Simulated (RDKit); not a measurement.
# One shape, several levels: C3H4FNS (SMILES NCC(F)=C=S)

Wanted: a comparison of 3 runs (MMFF94, UFF, extended Hückel) of C3H4FNS. 

The calculation is run with RDKit 2026.09.1.

## Step 1: The structure to begin with

C3H4FNS: 10 atoms, total charge 0, spin state singlet. SMILES: `NCC(F)=C=S`. The shape is that of a GFN2-xTB optimisation. This is one conformer, not always the lowest.

Bond lengths: N1–C2 1.448 Å, C2–C3 1.511 Å, C3–F4 1.362 Å, C3–C5 1.304 Å, C5–S6 1.557 Å, N1–H7 1.012 Å, N1–H8 1.013 Å, C2–H9 1.103 Å, C2–H10 1.092 Å. Some angles: N1–C2–C3 109.6°, C2–C3–F4 114.1°, C2–C3–C5 123.8°, F4–C3–C5 122.1°, C3–C5–S6 173.7°, N1–C2–H9 114.2°, N1–C2–H10 108.6°, C3–C2–H9 106.6°, C3–C2–H10 108.9°, C2–N1–H7 111.5°.

## Step 2: A single-point energy at MMFF94 (run 1)

mol.xyz

```xyz
10

N      0.739220    -0.970310    -0.890950
C      0.572240    -0.198180     0.322350
C     -0.839550     0.334730     0.392820
F     -1.761290    -0.583570     0.794630
C     -1.172640     1.550920     0.061900
S     -1.403080     3.040710    -0.326820
H      1.703200    -1.247320    -1.024760
H      0.155980    -1.798540    -0.876730
H      0.738730    -0.772350     1.249880
H      1.267190     0.643920     0.297680
```

ff.py

```python
# MMFF94 energy with RDKit
import json
import numpy as np
from rdkit import Chem
from rdkit.Chem import AllChem
from rdkit.Chem import rdDetermineBonds

m = Chem.MolFromXYZFile("mol.xyz")
rdDetermineBonds.DetermineBonds(m, charge=0)
print("perceived SMILES:", Chem.MolToSmiles(Chem.RemoveHs(m)))
symbols = [a.GetSymbol() for a in m.GetAtoms()]
start = m.GetConformer().GetPositions().copy()

props = AllChem.MMFFGetMoleculeProperties(m, mmffVariant="MMFF94")
ff = AllChem.MMFFGetMoleculeForceField(m, props)
e = ff.CalcEnergy()
g = np.array(ff.CalcGrad()).reshape(-1, 3)
print(f"MMFF94 energy {e:.5f} kcal/mol, gradient norm {np.linalg.norm(g):.4f} kcal/mol/angstrom")
print("atom  type  charge   gradient")
for i, a in enumerate(symbols):
    print(f"{a:<2}{i + 1:<3} {props.GetMMFFAtomType(i):4d} {props.GetMMFFPartialCharge(i):8.4f}  " + " ".join(f"{c:9.4f}" for c in g[i]))
names = ["Bond", "Angle", "StretchBend", "Oop", "Torsion", "VdW", "Ele"]
terms = []
for name in names:
    for other in names:
        getattr(props, f"SetMMFF{other}Term")(other == name)
    terms.append(AllChem.MMFFGetMoleculeForceField(m, props).CalcEnergy())
    print(f"{name:<12} {terms[-1]:11.5f} kcal/mol")
json.dump(dict(symbols=symbols, start=start.tolist(), energy=e, gradient=g.tolist(), charges_other=[props.GetMMFFPartialCharge(i) for i in range(len(symbols))], atom_types=[str(props.GetMMFFAtomType(i)) for i in range(len(symbols))], energy_term_names=names, energy_terms=terms), open("results.json", "w"))
```

Command:

```console
$ python ff.py
```

Log:

```text
perceived SMILES: NCC(F)=C=S
MMFF94 energy 28.34131 kcal/mol, gradient norm 301.2074 kcal/mol/angstrom
atom  type  charge   gradient
N 1      8  -0.9900    -0.7923   -3.2306    5.1127
C 2      1   0.4082    12.1816  -11.6291   -3.3665
C 3      2   0.0763    -9.0870   12.0441   -1.6157
F 4     11  -0.1495     7.6624  -14.6578    2.5678
C 5      4   0.2100   -31.5718  204.7886  -55.7072
S 6     16  -0.2750    35.2905 -199.2203   51.8304
H 7     23   0.3600    -4.1179    4.1335   -2.7559
H 8     23   0.3600     0.3511    5.7734   -2.0656
H 9      5   0.0000    -5.7995    1.8859    9.0343
H 10     5   0.0000    -4.1171    0.1122   -3.0344
Bond            20.69888 kcal/mol
Angle            2.03767 kcal/mol
StretchBend     -0.31964 kcal/mol
Oop              0.00437 kcal/mol
Torsion         -1.18123 kcal/mol
VdW              1.58671 kcal/mol
Ele              5.51455 kcal/mol
```

It took 0.18 s on 1 thread of Arm Neoverse V2, shared host.

## Step 3: The energy at UFF (run 2)

mol.xyz is that of step 2.

ff.py

```python
import json
import numpy as np
from rdkit import Chem
from rdkit.Chem import AllChem
from rdkit.Chem import rdDetermineBonds

m = Chem.MolFromXYZFile("mol.xyz")
rdDetermineBonds.DetermineBonds(m, charge=0)
print("perceived SMILES:", Chem.MolToSmiles(Chem.RemoveHs(m)))
symbols = [a.GetSymbol() for a in m.GetAtoms()]
start = m.GetConformer().GetPositions().copy()

ff = AllChem.UFFGetMoleculeForceField(m)
e = ff.CalcEnergy()
g = np.array(ff.CalcGrad()).reshape(-1, 3)
print(f"UFF energy {e:.5f} kcal/mol, gradient norm {np.linalg.norm(g):.4f} kcal/mol/angstrom")
json.dump(dict(symbols=symbols, start=start.tolist(), energy=e, gradient=g.tolist()), open("results.json", "w"))
```

Command:

```console
$ python ff.py
```

Log:

```text
perceived SMILES: NCC(F)=C=S
UFF energy 8.36220 kcal/mol, gradient norm 113.1575 kcal/mol/angstrom
```

It took 0.16 s on 1 thread of Arm Neoverse V2, shared host.

## Step 4: The charge distribution at extended Hückel (run 3)

mol.xyz is that of step 3.

job.py

```python
# eht eht with RDKit
import json
import numpy as np
from rdkit import Chem
from rdkit.Chem import AllChem
from rdkit.Chem import rdDetermineBonds
from rdkit.Chem import rdEHTTools

molecule = Chem.MolFromXYZFile("mol.xyz")
symbols = [a.GetSymbol() for a in molecule.GetAtoms()]
start = molecule.GetConformer().GetPositions().copy()

ok, res = rdEHTTools.RunMol(molecule, keepOverlapAndHamiltonianMatrices=True)
if not ok:
    raise RuntimeError("the extended Hueckel run failed")
eps = np.array(res.GetOrbitalEnergies())
nel = res.numElectrons
homo = (nel + 1) // 2 - 1
print(f"{res.numOrbitals} orbitals, {nel} valence electrons, sum of one-electron energies {res.totalEnergy:.4f} eV")
for i in range(max(0, homo - 3), min(len(eps), homo + 6)):
    print(f"{i + 1:4d} {eps[i]:10.4f} eV", "(HOMO)" if i == homo else "(LUMO)" if i == homo + 1 else "")
q = np.array(res.GetAtomicCharges())
print("Mulliken charges:", " ".join(f"{a}{i + 1}={c:+.3f}" for i, (a, c) in enumerate(zip(symbols, q))))
op = res.GetReducedOverlapPopulationMatrix()
pairs = [(k, i, op[i * (i + 1) // 2 + k]) for i in range(len(symbols)) for k in range(i) if abs(op[i * (i + 1) // 2 + k]) > 0.1]
print("reduced overlap populations above 0.1")
for k, i, p in pairs:
    print(f"  {symbols[k]}{k + 1}-{symbols[i]}{i + 1} {p:7.3f}")
json.dump(dict(symbols=symbols, start=start.tolist(), energy=res.totalEnergy * 23.060548, homo=eps[homo], lumo=eps[homo + 1] if homo + 1 < len(eps) else None, orbital_energies=eps.round(4).tolist(), charges_mulliken=q.tolist(), bond_orders=[[k + 1, i + 1, round(p, 4)] for k, i, p in pairs], nel=nel), open("results.json", "w"))
```

Command:

```console
$ python job.py
```

Log:

```text
28 orbitals, 34 valence electrons, sum of one-electron energies -642.4575 eV
  14   -13.2572 eV
  15   -12.8100 eV
  16   -12.3657 eV
  17   -10.5762 eV (HOMO)
  18    -8.4168 eV (LUMO)
  19    -6.1556 eV
  20     1.8129 eV
  21     2.2837 eV
  22     5.1598 eV
Mulliken charges: N1=-0.669 C2=+0.242 C3=+0.350 F4=-0.578 C5=-0.206 S6=+0.395 H7=+0.228 H8=+0.229 H9=+0.001 H10=+0.008
reduced overlap populations above 0.1
  N1-C2   0.677
  C2-C3   0.778
  C3-F4   0.455
  C3-C5   1.276
  C5-S6   1.349
  N1-H7   0.729
  N1-H8   0.729
  C2-H9   0.776
  C2-H10   0.801
```

Run time: 0.16 s. Hardware: 1 thread of Arm Neoverse V2, shared host.

Atomic charges (e):

| atom | Mulliken |
| --- | --- |
| N1 | -0.669 |
| C2 | +0.242 |
| C3 | +0.350 |
| F4 | -0.578 |
| C5 | -0.206 |
| S6 | +0.395 |
| H7 | +0.228 |
| H8 | +0.229 |
| H9 | +0.001 |
| H10 | +0.008 |

## Step 5: All runs side by side

| run | level | task | energy (Eh) | largest force (eV/Å) | wall time |
| --- | --- | --- | --- | --- | --- |
| 1 | MMFF94 | energy | 0.045165 | 9.304 | 0.18 s |
| 2 | UFF | energy | 0.013326 | 2.039 | 0.16 s |
| 3 | extended Hückel | properties | -23.609875 | – | 0.16 s |

## Step 6: Results

```
                      quantity         value
run 3: sum of orbital energies  -23.60988 Eh
            run 3: HOMO energy     -10.58 eV
            run 3: LUMO energy      -8.42 eV
          run 3: HOMO–LUMO gap       2.16 eV
```

In words: Force-field and semi-empirical energies have zeros of their own, so their totals don't compare. All runs together took 0.5 s, the longest 0.18 s.
